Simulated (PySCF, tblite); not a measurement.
# SiH3Cl: bond homolysis

Wanted: bond homolysis for SiH3Cl (`[SiH3]Cl`).

Computed with tblite 0.8.0 and PySCF 2.14.0 and routines of our own; the level stands in each step. Atoms count from 0.

### 1 The starting structure

5 atoms, charge 0, multiplicity 1; geometry from: start built from the parent or by distance geometry.

### 2 Optimising the geometry with GFN2-xTB

What the job is given:

```
{"job": {"kind": "relax", "xc": "GFN2-xTB", "basis": "xTB"}, "charge": 0, "multiplicity": 1}
Si    -0.095800    -0.010700     0.000500
Cl     1.962100     0.078400     0.031800
H     -0.488600    -0.995000    -1.018900
H     -0.691600     1.307400    -0.384800
H     -0.668800    -0.374500     1.337000
```

Launch:

```
$ OMP_NUM_THREADS=1 python redox_run.py task.json out
```

The driver reads the jobs from task.json and runs them one after another.

Standard output:

```text
step      E/eV     max force
  0    -213.71744    0.823
  1    -213.74024    0.697
  2    -213.77378    0.355
  3    -213.77666    0.184
  4    -213.77917    0.140
  5    -213.78128    0.220
  6    -213.78399    0.236
  7    -213.78549    0.124
  8    -213.78589    0.037
  9    -213.78597    0.037
 10    -213.78605    0.042
 11    -213.78620    0.062
 12    -213.78638    0.057
 13    -213.78649    0.028
 14    -213.78651    0.006
```

Hardware: 1 thread of Arm Neoverse V2, shared host.

Step by step:

| step | energy from step 0 (eV) | largest force (eV/Å) |
| --- | --- | --- |
| 0 | 0.0000 | 0.8225 |
| 1 | -0.0228 | 0.6971 |
| 2 | -0.0563 | 0.3555 |
| 3 | -0.0592 | 0.1840 |
| 4 | -0.0617 | 0.1400 |
| 5 | -0.0638 | 0.2198 |
| 6 | -0.0665 | 0.2362 |
| 7 | -0.0680 | 0.1243 |
| 8 | -0.0684 | 0.0373 |
| 9 | -0.0685 | 0.0373 |
| 10 | -0.0686 | 0.0419 |
| 11 | -0.0688 | 0.0619 |
| 12 | -0.0689 | 0.0574 |
| 13 | -0.0690 | 0.0276 |
| 14 | -0.0691 | 0.0064 |

Distances of close pairs at the start and the end, largest changes first:

| bond | before (Å) | after (Å) | change (Å) |
| --- | --- | --- | --- |
| Si0–Cl1 | 2.060 | 2.010 | -0.050 |
| Si0–H4 | 1.499 | 1.458 | -0.041 |
| Si0–H3 | 1.497 | 1.458 | -0.039 |
| Si0–H2 | 1.470 | 1.458 | -0.012 |

The end geometry stands in the next job.

### 3 Vibrational analysis with GFN2-xTB

What the job is given:

```
{"job": {"kind": "ir", "xc": "GFN2-xTB", "basis": "xTB"}, "charge": 0, "multiplicity": 1}
Si    -0.125413    -0.005549    -0.011848
Cl     1.881133     0.097987     0.058796
H     -0.495441    -1.007251    -1.005109
H     -0.635920     1.307988    -0.386619
H     -0.607115    -0.387470     1.310410
```

Standard output:

```text
mode    cm-1     km/mol
  1     513.0     41.73
  2     545.9     41.12
  3     546.2     41.33
  4     777.6    659.24
  5     784.6    145.20
  6     785.2    144.51
  7    2295.4    277.22
  8    2296.3    276.99
  9    2318.4     68.62
ZPE 64.973  H(298)-E 77.121  G(298)-E 1.539 kJ/mol  S 253.50 J/(mol K)
```

Hardware: 1 thread of Arm Neoverse V2, shared host.

The strongest bands and the atoms that carry them (share of the mass-weighted mode):

| cm⁻¹ | km/mol | atoms |
| --- | --- | --- |
| 513 | 41.7 | Si0 51 %, Cl1 47 % |
| 546 | 41.3 | H2 57 %, H4 21 %, H3 12 % |
| 778 | 659.2 | H3 32 %, H2 32 %, H4 31 % |
| 785 | 145.2 | H2 54 %, H3 34 % |
| 785 | 144.5 | H4 57 %, H3 29 % |
| 2295 | 277.2 | H2 66 %, H3 23 % |
| 2296 | 277.0 | H4 53 %, H3 41 % |
| 2318 | 68.6 | H4 36 %, H3 34 %, H2 30 % |

### 4 Optimising the geometry at PBE0-D3(BJ)/def2-SVP

What the job is given:

```
{"job": {"xc": "PBE0", "basis": "def2-SVP", "d3": "d3bj", "grid": 1, "kind": "geom"}, "charge": 0, "multiplicity": 1}
Si    -0.125413    -0.005549    -0.011848
Cl     1.881133     0.097987     0.058796
H     -0.495441    -1.007251    -1.005109
H     -0.635920     1.307988    -0.386619
H     -0.607115    -0.387470     1.310410
```

Standard output:

```text
step   0  E = -751.01399612  max force = 0.025570
step   1  E = -751.01631260  max force = 0.007146
step   2  E = -751.01645240  max force = 0.000706
step   3  E = -751.01645410  max force = 0.000027
optimisation converged
```

Run time: 2.1 s. Hardware: 1 thread of Arm Neoverse V2, shared host.

Step by step:

| step | energy from step 0 (eV) | largest force component (eV/Å) |
| --- | --- | --- |
| 0 | 0.0000 | 1.3149 |
| 1 | -0.0630 | 0.3675 |
| 2 | -0.0668 | 0.0363 |
| 3 | -0.0669 | 0.0014 |

Distances of close pairs at the start and the end, largest changes first:

| bond | before (Å) | after (Å) | change (Å) |
| --- | --- | --- | --- |
| Si0–Cl1 | 2.010 | 2.068 | +0.057 |
| Si0–H4 | 1.458 | 1.489 | +0.031 |
| Si0–H3 | 1.458 | 1.489 | +0.031 |
| Si0–H2 | 1.458 | 1.489 | +0.031 |

The end geometry stands in the next job.

| at the end point | value |
| --- | --- |
| point group (found at 0.08 Å tolerance) | C3v |
| rotational constants (GHz, main isotopes) | 84.212, 6.554, 6.553 |
| dipole moment (D) | 1.38 |

### 5 Harmonic vibrations (SiH₃Cl): PBE0-D3(BJ)/def2-SVP

What the job is given:

```
{"job": {"xc": "PBE0", "basis": "def2-SVP", "d3": "d3bj", "grid": 2, "kind": "hessian"}, "charge": 0, "multiplicity": 1}
Si    -0.114281    -0.003291    -0.013319
Cl     1.949142     0.105021     0.062185
H     -0.507629    -1.022164    -1.025343
H     -0.652540     1.330985    -0.396695
H     -0.625054    -0.394153     1.329544
```

Standard output:

```text
coarse grid: 5112 points
cycle   1  E = -750.9215219542  dE = -1.045e-01  |g| = 2.172e-01  |ddm| = 1.904e+00
cycle   2  E = -750.9207631473  dE =  7.588e-04  |g| = 2.235e-01  |ddm| = 6.010e-01
cycle   3  E = -750.9357996243  dE = -1.504e-02  |g| = 1.041e-02  |ddm| = 3.180e-01
cycle   4  E = -750.9358350196  dE = -3.540e-05  |g| = 2.647e-03  |ddm| = 1.586e-02
cycle   5  E = -750.9358369020  dE = -1.882e-06  |g| = 4.280e-04  |ddm| = 3.080e-03
final grid: 39792 points
cycle   6  E = -751.0164368432  dE = -2.835e-06  |g| = 8.407e-04  |ddm| = 6.208e-03
cycle   7  E = -751.0164368723  dE = -2.908e-08  |g| = 7.899e-04  |ddm| = 2.281e-03
cycle   8  E = -751.0164370471  dE = -1.748e-07  |g| = 5.489e-05  |ddm| = 1.131e-03
cycle   9  E = -751.0164370481  dE = -1.028e-09  |g| = 1.606e-05  |ddm| = 9.510e-05
cycle  10  E = -751.0164370482  dE = -8.345e-11  |g| = 2.646e-06  |ddm| = 2.648e-05
converged SCF energy = -751.0164370482

mode    cm-1
  1     560.5
  2     660.3
  3     660.6
  4     940.7
  5     941.0
  6     960.0
  7    2254.5
  8    2265.3
  9    2265.4
ZPE 68.835  H(298)-E 80.269  G(298)-E 5.522 kJ/mol  S 250.70 J/(mol K)
```

Run time: 8.7 s. Hardware: 1 thread of Arm Neoverse V2, shared host.

Zero-point energy 68.83 kJ/mol (xTB gave 64.97).

### 6 Single point (SiH3Cl): M06-2X/def2-TZVP

Geometry: PBE0-D3(BJ)/def2-SVP.

What the job is given:

```
{"job": {"kind": "sp", "xc": "M06-2X", "basis": "def2-TZVP", "grid": 3}, "charge": 0, "multiplicity": 1}
Si    -0.114281    -0.003291    -0.013319
Cl     1.949142     0.105021     0.062185
H     -0.507629    -1.022164    -1.025343
H     -0.652540     1.330985    -0.396695
H     -0.625054    -0.394153     1.329544
```

Standard output:

```text
coarse grid: 20144 points
cycle   1  E = -751.4947730716  dE = -9.645e-02  |g| = 2.454e-01  |ddm| = 1.502e+00
cycle   2  E = -751.5019878650  dE = -7.215e-03  |g| = 2.112e-01  |ddm| = 3.773e-01
cycle   3  E = -751.5131954913  dE = -1.121e-02  |g| = 1.789e-02  |ddm| = 1.808e-01
cycle   4  E = -751.5132696350  dE = -7.414e-05  |g| = 4.754e-03  |ddm| = 1.763e-02
cycle   5  E = -751.5132751526  dE = -5.518e-06  |g| = 9.936e-04  |ddm| = 4.511e-03
final grid: 67488 points
cycle   6  E = -751.5139639391  dE = -9.302e-06  |g| = 2.720e-03  |ddm| = 1.037e-02
cycle   7  E = -751.5139645976  dE = -6.585e-07  |g| = 1.668e-03  |ddm| = 3.073e-03
cycle   8  E = -751.5139650335  dE = -4.359e-07  |g| = 1.414e-04  |ddm| = 1.381e-03
cycle   9  E = -751.5139650393  dE = -5.727e-09  |g| = 5.604e-05  |ddm| = 1.558e-04
converged SCF energy = -751.5139650393
```

It took 2.2 s on 1 thread of Arm Neoverse V2, shared host.

### 7 Relaxing the molecule with GFN2-xTB

This step treats SiH₃ radical, labelled `[SiH3]` (the label fixes atoms and charge, not where charge and spin sit).

What the job is given:

```
{"job": {"kind": "relax", "xc": "GFN2-xTB", "basis": "xTB"}, "charge": 0, "multiplicity": 2}
Si    -0.098000    -0.009400    -0.018600
H     -0.518400    -1.013500    -1.048400
H     -0.635100     1.323400    -0.393500
H     -0.627500    -0.379500     1.308900
```

Standard output:

```text
step      E/eV     max force
  0     -86.73830    1.032
  1     -86.76266    0.796
  2     -86.79058    0.347
  3     -86.79392    0.239
  4     -86.80513    0.315
  5     -86.80942    0.294
  6     -86.81190    0.113
  7     -86.81217    0.017
  8     -86.81218    0.003
```

The steps of the relaxation:

| step | energy from step 0 (eV) | largest force (eV/Å) |
| --- | --- | --- |
| 0 | 0.0000 | 1.0315 |
| 1 | -0.0244 | 0.7959 |
| 2 | -0.0523 | 0.3473 |
| 3 | -0.0556 | 0.2393 |
| 4 | -0.0668 | 0.3151 |
| 5 | -0.0711 | 0.2944 |
| 6 | -0.0736 | 0.1126 |
| 7 | -0.0739 | 0.0171 |
| 8 | -0.0739 | 0.0033 |

Close pairs (by a distance rule), those that changed most:

| bond | before (Å) | after (Å) | change (Å) |
| --- | --- | --- | --- |
| Si0–H1 | 1.498 | 1.449 | -0.049 |
| Si0–H2 | 1.485 | 1.449 | -0.036 |
| Si0–H3 | 1.476 | 1.449 | -0.027 |

The next job starts from the end point, and lists it.

### 8 Harmonic vibrations with GFN2-xTB

What the job is given:

```
{"job": {"kind": "ir", "xc": "GFN2-xTB", "basis": "xTB"}, "charge": 0, "multiplicity": 2}
Si    -0.231969    -0.010878    -0.029425
H     -0.473063    -1.017733    -1.043489
H     -0.590119     1.342955    -0.401924
H     -0.583885    -0.393422     1.323317
```

Standard output:

```text
mode    cm-1     km/mol
  1     491.5     32.15
  2     764.5    212.03
  3     765.8    212.29
  4    2358.7      4.06
  5    2388.8    492.24
  6    2389.1    491.57
ZPE 54.780  H(298)-E 65.770  G(298)-E 0.452 kJ/mol  S 219.08 J/(mol K)
```

The strongest bands and the atoms that carry them (share of the mass-weighted mode):

| cm⁻¹ | km/mol | atoms |
| --- | --- | --- |
| 492 | 32.1 | H1 30 %, H3 30 %, H2 30 % |
| 764 | 212.0 | H1 58 %, H3 29 % |
| 766 | 212.3 | H2 55 %, H3 35 % |
| 2359 | 4.1 | H1 35 %, H3 33 %, H2 31 % |
| 2389 | 492.2 | H1 51 %, H3 43 % |
| 2389 | 491.6 | H2 65 %, H3 20 %, H1 11 % |

### 9 Optimising the geometry at PBE0-D3(BJ)/def2-SVP

This step treats SiH₃ radical, labelled `[SiH3]` (the label fixes atoms and charge, not where charge and spin sit).

What the job is given:

```
{"job": {"xc": "PBE0", "basis": "def2-SVP", "d3": "d3bj", "grid": 1, "kind": "geom"}, "charge": 0, "multiplicity": 2}
Si    -0.231969    -0.010878    -0.029425
H     -0.473063    -1.017733    -1.043489
H     -0.590119     1.342955    -0.401924
H     -0.583885    -0.393422     1.323317
```

Standard output:

```text
step   0  E = -291.00492198  max force = 0.019043
step   1  E = -291.00795955  max force = 0.002451
step   2  E = -291.00802279  max force = 0.000369
step   3  E = -291.00802760  max force = 0.000056
optimisation converged
```

Wall time 1.1 s (1 thread of Arm Neoverse V2, shared host).

The steps of the relaxation:

| step | energy from step 0 (eV) | largest force component (eV/Å) |
| --- | --- | --- |
| 0 | 0.0000 | 0.9792 |
| 1 | -0.0827 | 0.1260 |
| 2 | -0.0844 | 0.0190 |
| 3 | -0.0845 | 0.0029 |

Distances of close pairs at the start and the end, largest changes first:

| bond | before (Å) | after (Å) | change (Å) |
| --- | --- | --- | --- |
| Si0–H2 | 1.449 | 1.494 | +0.045 |
| Si0–H3 | 1.449 | 1.494 | +0.045 |
| Si0–H1 | 1.449 | 1.494 | +0.045 |

The end geometry stands in the next job.

| at the end point | value |
| --- | --- |
| point group (found at 0.08 Å tolerance) | C3v |
| rotational constants (GHz, main isotopes) | 139.6, 139.5, 82.358 |
| dipole moment (D) | 0.03 |
| ⟨S²⟩ | 0.752 |

### 10 Harmonic vibrations (SiH₃ radical): PBE0-D3(BJ)/def2-SVP

What the job is given:

```
{"job": {"xc": "PBE0", "basis": "def2-SVP", "d3": "d3bj", "grid": 2, "kind": "hessian"}, "charge": 0, "multiplicity": 2}
Si    -0.132927    -0.007251    -0.026494
H     -0.513044    -1.026270    -1.050982
H     -0.620346     1.353009    -0.406581
H     -0.614810    -0.397910     1.332745
```

Standard output:

```text
coarse grid: 3488 points
cycle   1  E = -290.9685290243  dE = -2.252e-01  |g| = 6.470e-02  |ddm| = 1.179e+00
cycle   2  E = -290.9719054380  dE = -3.376e-03  |g| = 2.226e-02  |ddm| = 1.271e-01
cycle   3  E = -290.9723428490  dE = -4.374e-04  |g| = 6.877e-03  |ddm| = 4.528e-02
cycle   4  E = -290.9723917418  dE = -4.889e-05  |g| = 9.929e-04  |ddm| = 1.424e-02
cycle   5  E = -290.9723936471  dE = -1.905e-06  |g| = 3.235e-04  |ddm| = 2.896e-03
final grid: 28048 points
cycle   6  E = -291.0080143075  dE = -1.514e-06  |g| = 1.588e-04  |ddm| = 4.065e-03
cycle   7  E = -291.0080143453  dE = -3.785e-08  |g| = 4.855e-05  |ddm| = 6.751e-04
cycle   8  E = -291.0080143487  dE = -3.374e-09  |g| = 1.753e-05  |ddm| = 1.282e-04
cycle   9  E = -291.0080143492  dE = -5.206e-10  |g| = 3.333e-06  |ddm| = 7.153e-05
cycle  10  E = -291.0080143493  dE = -2.620e-11  |g| = 7.842e-07  |ddm| = 1.221e-05
converged SCF energy = -291.0080143493

mode    cm-1
  1     741.2
  2     923.0
  3     923.3
  4    2207.3
  5    2245.2
  6    2245.4
ZPE 55.540  H(298)-E 65.972  G(298)-E 1.202 kJ/mol  S 217.24 J/(mol K)
```

Run time: 4.3 s. Hardware: 1 thread of Arm Neoverse V2, shared host.

Zero-point energy 55.54 kJ/mol (xTB gave 54.78).

[end of part 1 of 2]
